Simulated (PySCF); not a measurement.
**CCSDT(Q)/STO-3G run of BH2F (SMILES [H]B([H])F)**

What is the energy change on altering one bond length of BH2F at CCSDT(Q)/STO-3G? 

Program for the calculation: PySCF 2.14.0.

7 further runs of the same task are left out: 7 set aside as unsound or not needed.

### Step 1. The molecule

BH2F has 4 atoms, charge 0, and is taken as a singlet. SMILES: `[H]B([H])F`. The shape is that of a GFN2-xTB optimisation.

Bond lengths: B1–F4 1.306 Å, B1–H2 1.171 Å, B1–H3 1.171 Å. Angles: H2–B1–F4 117.3°, H3–B1–F4 117.3°, H2–B1–H3 125.4°.

### Step 2. A single-point energy at CCSDT(Q)/STO-3G

The input, job.py:

```python
from pyscf import gto, cc

system = gto.M(
    atom='B 0.029990 0.049200 0.000600; H 1.198420 -0.033970 0.015630; H -0.578270 1.050180 -0.019450; F -0.650140 -1.065400 0.003230',
    verbose=3,
    basis='sto-3g',
    max_memory=1860,
    charge=0,
)

hf = system.RHF()
hf.conv_tol = 1e-10
hf.kernel()
if not hf.converged:
    hf = hf.newton().run(hf.mo_coeff, hf.mo_occ)

mycc = cc.CCSDT(hf, frozen=2)
mycc.kernel()
e_bracket, e_q = mycc.ccsdt_q()
e_final = mycc.e_tot + e_q
print(f'total energy: {e_final:.8f} hartree')
```

Launch:

```
$ OMP_NUM_THREADS=1 python job.py
```

The log of the run:

```text
converged SCF energy = -123.602860615833
_make_eris_incore_RCCSDT

WARN: A large `blksize` is being used, which may cause large memory consumption
      for storing contraction intermediates. If memory is sufficient, consider using
      `pyscf.cc.rccsdt_highm.RCCSDT` instead.

WARN: A large `blksize_oovv` is being used, which may cause large memory consumption
      for storing contraction intermediates. If memory is sufficient, consider using
      `pyscf.cc.rccsdt_highm.RCCSDT` instead.

WARN: A large `blksize_oooo` is being used, which may cause large memory consumption
      for storing contraction intermediates. If memory is sufficient, consider using
      `pyscf.cc.rccsdt_highm.RCCSDT` instead.

RCCSDT converged
E(RCCSDT) = -123.6853794044163   E_corr = -0.08251878858344805
E_corr(same-spin) = -0.0114880314942257
E_corr(oppo-spin) = -0.0710307570892224
_make_eris_incore_RCCSDT
total energy: -123.68531398 hartree
```

Wall time 1.3 s (1 thread of Arm Neoverse V1, shared host); peak memory 0.12 GiB.

### Step 3. The distorted shape, same level

The input, mol.xyz:

```xyz
4
BFH2
B      0.370062     0.606511    -0.000715
H      1.538492     0.523341     0.014315
H     -0.238198     1.607491    -0.020765
F     -0.650140    -1.065400     0.003230
```

The input, job.py:

```python
from pyscf import gto, cc

mol = gto.M(
    atom='mol.xyz',
    verbose=3,
    basis='sto-3g',
    max_memory=1860,
)

myscf = mol.RHF()
myscf.conv_tol = 1e-10
myscf.kernel()
if not myscf.converged:
    myscf = myscf.newton().run(myscf.mo_coeff, myscf.mo_occ)

mycc = cc.CCSDT(myscf, frozen=2)
mycc.kernel()
e_bracket, e_q = mycc.ccsdt_q()
e_final = mycc.e_tot + e_q
print('E(%s) = %.9f' % ('CCSDT(Q)', e_final))
```

Launch:

```
$ OMP_NUM_THREADS=1 python job.py
```

The log of the run:

```text
converged SCF energy = -123.412197004041
_make_eris_incore_RCCSDT

WARN: A large `blksize` is being used, which may cause large memory consumption
      for storing contraction intermediates. If memory is sufficient, consider using
      `pyscf.cc.rccsdt_highm.RCCSDT` instead.

WARN: A large `blksize_oovv` is being used, which may cause large memory consumption
      for storing contraction intermediates. If memory is sufficient, consider using
      `pyscf.cc.rccsdt_highm.RCCSDT` instead.

WARN: A large `blksize_oooo` is being used, which may cause large memory consumption
      for storing contraction intermediates. If memory is sufficient, consider using
      `pyscf.cc.rccsdt_highm.RCCSDT` instead.

RCCSDT converged
E(RCCSDT) = -123.5313161266295   E_corr = -0.1191191225888715
E_corr(same-spin) = -0.00693930224413631
E_corr(oppo-spin) = -0.112179820344735
_make_eris_incore_RCCSDT
E(CCSDT(Q)) = -123.532030588
```

It took 1.4 s on 1 thread of Arm Neoverse V1, shared host; peak memory 0.12 GiB.

### Step 4. Outcome

At CCSDT(Q)/STO-3G, 2 core orbitals frozen:

```
                                                         quantity          value
                                        first shape: total energy  -123.68531 Eh
                first shape: dipole moment (Hartree–Fock density)         0.19 D
                 first shape: HOMO energy (Hartree–Fock orbitals)      -11.04 eV
                 first shape: LUMO energy (Hartree–Fock orbitals)        7.54 eV
               first shape: HOMO–LUMO gap (Hartree–Fock orbitals)       18.58 eV
         first shape: correlation energy (2 core orbitals frozen)      -82.5 mEh
                                       first shape: T1 diagnostic          0.020
                                    distorted shape: total energy  -123.53203 Eh
            distorted shape: dipole moment (Hartree–Fock density)         1.65 D
             distorted shape: HOMO energy (Hartree–Fock orbitals)       -9.39 eV
             distorted shape: LUMO energy (Hartree–Fock orbitals)        5.81 eV
           distorted shape: HOMO–LUMO gap (Hartree–Fock orbitals)       15.20 eV
     distorted shape: correlation energy (2 core orbitals frozen)     -119.8 mEh
                                   distorted shape: T1 diagnostic          0.035
energy change with the B1–F4 bond stretched from 1.306 to 1.959 Å       4.171 eV
```

**Reading.** With the B1–F4 bond stretched from 1.306 to 1.959 Å the energy rises by 4.17 eV (402 kJ/mol). The first shape isn't relaxed at this level, so the change isn't measured from a minimum. The minimal basis adds a large error of its own. The T1 diagnostic (distorted shape) of 0.035 is above the customary mark for such species, so a single reference may not serve.
